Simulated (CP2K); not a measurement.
# GFN1-xTB run of C3H6O3 (1,3,5-trioxane)

Aim: the vertical ionisation energy of C3H6O3 (1,3,5-trioxane) at GFN1-xTB, from 2 runs. 

The calculation is run with CP2K 2026.2.

1 further run of the same task is left out (set aside as unsound or not needed).

### 1 Starting point

C3H6O3 has 12 atoms, charge 0, and is taken as a singlet. SMILES: `C1OCOCO1`. Geometry: relaxed at PBE0-D4/def2-TZVP. The six-membered ring is boat-like, not the chair, which as a rule lies lower.

Bond lengths: C1–O2 1.406 Å, O2–C3 1.406 Å, C3–O4 1.398 Å, O4–C5 1.404 Å, C1–O6 1.398 Å, C5–O6 1.404 Å, C1–H7 1.100 Å, C1–H8 1.090 Å, C3–H9 1.090 Å, C3–H10 1.100 Å, C5–H11 1.097 Å, C5–H12 1.097 Å. Some angles: C1–O2–C3 110.4°, O2–C1–O6 110.7°, O2–C3–O4 110.7°, C3–O4–C5 110.4°, O4–C5–O6 110.9°, C1–O6–C5 110.4°, O2–C1–H7 109.9°, O2–C1–H8 108.0°, O6–C1–H7 110.3°, O6–C1–H8 107.8°.

### 2 The energy at GFN1-xTB

File molecule.inp:

```
&GLOBAL
   PROJECT_NAME molecule
   RUN_TYPE ENERGY
   PRINT_LEVEL MEDIUM
&END GLOBAL

&FORCE_EVAL
   METHOD QUICKSTEP
   &DFT
      &QS
         METHOD XTB
         EPS_DEFAULT 1.0E-10
         &XTB
            GFN_TYPE TBLITE
            &TBLITE
               METHOD GFN1
            &END TBLITE
            CHECK_ATOMIC_CHARGES F
         &END XTB
      &END QS
      &POISSON
         PERIODIC NONE
         POISSON_SOLVER ANALYTIC
      &END POISSON
      &SCF
         SCF_GUESS ATOMIC
         EPS_SCF 1.0E-07
         MAX_SCF 150
         ADDED_MOS 4
         &DIAGONALIZATION
            ALGORITHM STANDARD
         &END DIAGONALIZATION
         &MIXING
            METHOD DIRECT_P_MIXING
            ALPHA 0.4
         &END MIXING
      &END SCF
      ! extra output
      &PRINT
         &MOMENTS
            PERIODIC F
            REFERENCE COM
            MAX_MOMENT 1
         &END MOMENTS
         &MO ON
            ENERGIES T
            OCCUPATION_NUMBERS T
            NDIGITS 6
            &EACH
               QS_SCF 0
            &END EACH
            ADD_LAST NUMERIC
         &END MO
         &HIRSHFELD OFF
         &END HIRSHFELD
      &END PRINT
   &END DFT
   ! atoms, cell and kinds
   &SUBSYS
      &CELL
         ABC 13.9 13.1 13.5
         PERIODIC NONE
      &END CELL
      &COORD
         SCALED T
         C    0.41779137   0.46025954   0.57582963
         O    0.50349640   0.48703053   0.62472593
         C    0.56764748   0.53432061   0.55851111
         O    0.55624460   0.49506107   0.46291111
         C    0.46604317   0.52266412   0.42444444
         O    0.39721583   0.52994656   0.50028148
         H    0.42394245   0.38266412   0.54534074
         H    0.35935971   0.46380916   0.62952593
         H    0.64064029   0.51696947   0.58265926
         H    0.55574820   0.61733588   0.55848889
         H    0.44707914   0.46340458   0.37047407
         H    0.46823741   0.59787023   0.38879259
      &END COORD
   &END SUBSYS
&END FORCE_EVAL
```

Command:

```
$ OMP_NUM_THREADS=1 cp2k.psmp -i molecule.inp > molecule.out 2>&1
```

Output, shortened:

```text
CP2K| version string:                                       CP2K version 2026.2
[...]
 GLOBAL| Method name                                                        CP2K
[...]
 GLOBAL| Run type                                                         ENERGY
[...]
                             - Atoms:                                         12
[...]
                             - Spherical basis functions:                     36
[...]
 Number of electrons:                                                         36
[...]
  *** SCF run converged in    12 steps ***
[...]
  Fermi energy:                                                -0.16459517252567
[...]
 TB_DIPOLE| Moment [Debye]         -0.15977132       0.14343757      -0.82656560
 TB_DIPOLE| Derivative [a.u.]       0.00000000       0.00000000       0.00000000
[...]
 ENERGY| Total FORCE_EVAL ( QS ) energy [hartree]            -23.690100878567197
[...]
```

It took 0.28 s on 1 thread of Arm Neoverse V1, shared host.

### 3 The doublet cation at the same level

File job.inp:

```
&GLOBAL
    PROJECT_NAME job
    RUN_TYPE ENERGY
    PRINT_LEVEL MEDIUM
&END GLOBAL

&FORCE_EVAL
    METHOD QUICKSTEP
    &DFT
        CHARGE 1
        MULTIPLICITY 2
        LSD T
        ! Quickstep
        &QS
            METHOD XTB
            EPS_DEFAULT 1.0E-10
            &XTB
                GFN_TYPE TBLITE
                &TBLITE
                    METHOD GFN1
                &END TBLITE
                CHECK_ATOMIC_CHARGES F
            &END XTB
        &END QS
        ! isolated system
        &POISSON
            PERIODIC NONE
            POISSON_SOLVER ANALYTIC
        &END POISSON
        ! self-consistent field
        &SCF
            SCF_GUESS ATOMIC
            EPS_SCF 1.0E-07
            MAX_SCF 150
            ADDED_MOS 4
            &DIAGONALIZATION
                ALGORITHM STANDARD
            &END DIAGONALIZATION
            &MIXING
                METHOD DIRECT_P_MIXING
                ALPHA 0.4
            &END MIXING
        &END SCF
        ! extra output
        &PRINT
            &MOMENTS
                PERIODIC F
                REFERENCE COM
                MAX_MOMENT 1
            &END MOMENTS
            &MO ON
                ENERGIES T
                OCCUPATION_NUMBERS T
                NDIGITS 6
                &EACH
                    QS_SCF 0
                &END EACH
                ADD_LAST NUMERIC
            &END MO
            &HIRSHFELD OFF
            &END HIRSHFELD
        &END PRINT
    &END DFT
    &SUBSYS
        ! vacuum box
        &CELL
            ABC 13.9 13.1 13.5
            PERIODIC NONE
        &END CELL
        &COORD
            SCALED T
            C    0.41779137   0.46025954   0.57582963
            O    0.50349640   0.48703053   0.62472593
            C    0.56764748   0.53432061   0.55851111
            O    0.55624460   0.49506107   0.46291111
            C    0.46604317   0.52266412   0.42444444
            O    0.39721583   0.52994656   0.50028148
            H    0.42394245   0.38266412   0.54534074
            H    0.35935971   0.46380916   0.62952593
            H    0.64064029   0.51696947   0.58265926
            H    0.55574820   0.61733588   0.55848889
            H    0.44707914   0.46340458   0.37047407
            H    0.46823741   0.59787023   0.38879259
        &END COORD
    &END SUBSYS
&END FORCE_EVAL
```

Command:

```
$ OMP_NUM_THREADS=1 cp2k.psmp job.inp > job.out
```

Output, shortened:

```text
CP2K| version string:                                       CP2K version 2026.2
[...]
 GLOBAL| Method name                                                        CP2K
[...]
 GLOBAL| Run type                                                         ENERGY
[...]
                             - Atoms:                                         12
[...]
                             - Spherical basis functions:                     36
[...]
 Number of electrons:                                                         18
[...]
  *** SCF run converged in    18 steps ***
[...]
  Fermi energy:                                                -0.68314517731590
[...]
 TB_DIPOLE| Moment [Debye]         -0.19980935       0.17795785      -1.02735369
 TB_DIPOLE| Derivative [a.u.]       0.00000000       0.00000000       0.00000000
[...]
 ENERGY| Total FORCE_EVAL ( QS ) energy [hartree]            -23.128265792362420
[...]
```

It took 0.3 s on 1 thread of Arm Neoverse V1, shared host.

### 4 Results

Level: GFN1-xTB.

```
                                                 quantity         value
                             singlet C3H6O3: total energy  -23.69010 Eh
singlet C3H6O3: dipole moment (from atomic charges alone)        0.85 D
                              singlet C3H6O3: HOMO energy     -12.09 eV
                              singlet C3H6O3: LUMO energy      -3.60 eV
                            singlet C3H6O3: HOMO–LUMO gap       8.49 eV
                             doublet cation: total energy  -23.12827 Eh
       doublet cation: HOMO energy (highest over α and β)     -18.71 eV
        doublet cation: LUMO energy (lowest over α and β)     -18.47 eV
       vertical ionisation energy (to the doublet cation)     15.288 eV
```

The vertical ionisation energy comes to 15.29 eV (353 kcal/mol). No empirical shift is applied, and without it xTB methods put this difference several eV too high. The dipole (singlet C3H6O3) comes from point charges on the atoms alone, without atomic dipoles, so it is partial.
